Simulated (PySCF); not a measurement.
**BH4O− (SMILES [BH3-]O): MP2/STO-6G**

What is the energy change on altering one bond length of BH4O− at MP2/STO-6G? Input form: a Python script.

The results are computed with PySCF 2.14.0.

7 further runs of the same task are left out: 7 set aside as unsound or not needed.

**1. The structure to begin with**

BH4O−: 6 atoms, total charge -1, spin state singlet. As SMILES, `[BH3-]O`. The coordinates come from a GFN2-xTB relaxation.

Bond lengths: B1–O2 1.506 Å, B1–H3 1.247 Å, B1–H4 1.218 Å, B1–H5 1.247 Å, O2–H6 0.957 Å. Angles: B1–O2–H6 105.4°, O2–B1–H3 110.8°, O2–B1–H4 108.0°, O2–B1–H5 110.8°, H3–B1–H4 109.7°, H3–B1–H5 107.7°, H4–B1–H5 109.8°.

**2. The energy at MP2/STO-6G**

File input.xyz:

```xyz
6
BH4O
B     -0.074670    -0.173680    -0.316420
O     -0.013550     1.016190     0.603980
H      1.062740    -0.650510    -0.499740
H     -0.542300     0.195170    -1.379270
H     -0.789000    -1.072510     0.169030
H      0.356770     0.685330     1.422430
```

File job.py:

```python
from pyscf import gto, mp

system = gto.M(
    atom='input.xyz',
    basis='sto-6g',
    verbose=3,
    max_memory=1860,
    charge=-1,
)

myscf = system.RHF()
myscf.conv_tol = 1e-10
myscf.kernel()
if not myscf.converged:
    myscf = myscf.newton().run(myscf.mo_coeff, myscf.mo_occ)

pt = mp.MP2(myscf, frozen=2).run()
e_tot = pt.e_tot
print('E(%s) = %.9f' % ('MP2', e_tot))
```

Command:

```console
$ OMP_NUM_THREADS=1 python job.py
```

The program printed:

```text
converged SCF energy = -101.390066211639
E(RMP2) = -101.465815659861  E_corr = -0.0757494482224412
E(SCS-RMP2) = -101.475702417778  E_corr = -0.0856362061386511
E(MP2) = -101.465815660
```

It took 0.84 s on 1 thread of Arm Neoverse V1, shared host; peak memory 0.12 GiB.

**3. The distorted shape, same level**

File calc.py:

```python
from pyscf import gto, scf, mp

mol = gto.M(
    atom=[
    ('B', (-0.643376, 0.064735, -0.224760)),
    ('O', (-0.582256, 1.254605, 0.695640)),
    ('H', (1.062740, -0.650510, -0.499740)),
    ('H', (-1.111006, 0.433585, -1.287610)),
    ('H', (-1.357706, -0.834095, 0.260690)),
    ('H', (-0.211936, 0.923745, 1.514090)),
],
    basis='sto-6g',
    max_memory=1860,
    charge=-1,
    verbose=3,
)

myscf = scf.RHF(mol)
myscf.conv_tol = 1e-10
myscf.kernel()
if not myscf.converged:
    myscf = myscf.newton().run(myscf.mo_coeff, myscf.mo_occ)

pt = mp.MP2(myscf, frozen=2).run()
energy = pt.e_tot
print(f'total energy: {energy:.8f} hartree')
```

Command:

```console
$ OMP_NUM_THREADS=1 python calc.py
```

The program printed:

```text
converged SCF energy = -101.281956702759
E(RMP2) = -101.37350892568  E_corr = -0.0915522229210912
E(SCS-RMP2) = -101.384680410568  E_corr = -0.102723707809122
total energy: -101.37350893 hartree
```

Wall time 0.84 s (1 thread of Arm Neoverse V1, shared host); peak memory 0.11 GiB.

**4. Results**

At MP2/STO-6G, 2 core orbitals frozen:

| quantity | value |
| --- | --- |
| first shape: total energy | -101.46582 Eh |
| first shape: HOMO energy (Hartree–Fock orbitals) | -0.55 eV |
| first shape: LUMO energy (Hartree–Fock orbitals) | 24.64 eV |
| first shape: HOMO–LUMO gap (to an unbound level, set by the basis) | 25.19 eV |
| first shape: correlation energy (2 core orbitals frozen) | -75.7 mEh |
| distorted shape: total energy | -101.37351 Eh |
| distorted shape: HOMO energy (Hartree–Fock orbitals) | 0.66 eV |
| distorted shape: LUMO energy (Hartree–Fock orbitals) | 18.17 eV |
| distorted shape: HOMO–LUMO gap (to an unbound level, set by the basis) | 17.50 eV |
| distorted shape: correlation energy (2 core orbitals frozen) | -91.6 mEh |
| energy change with the B1–H3 bond stretched from 1.247 to 1.870 Å | 2.512 eV |

**Reading.** With the B1–H3 bond stretched from 1.247 to 1.870 Å the energy rises by 2.51 eV (58 kcal/mol). The first shape isn't relaxed at this level, so the change isn't measured from a minimum. The minimal basis adds a large error of its own. Mulliken charges (first shape) of the mean-field density run from -0.46 on O2 to +0.08 on H6; they depend strongly on the basis. The HOMO (distorted shape) lies at positive energy, 0.66 eV: the electron is unbound at this level or held by a compact basis; values depend on the basis.
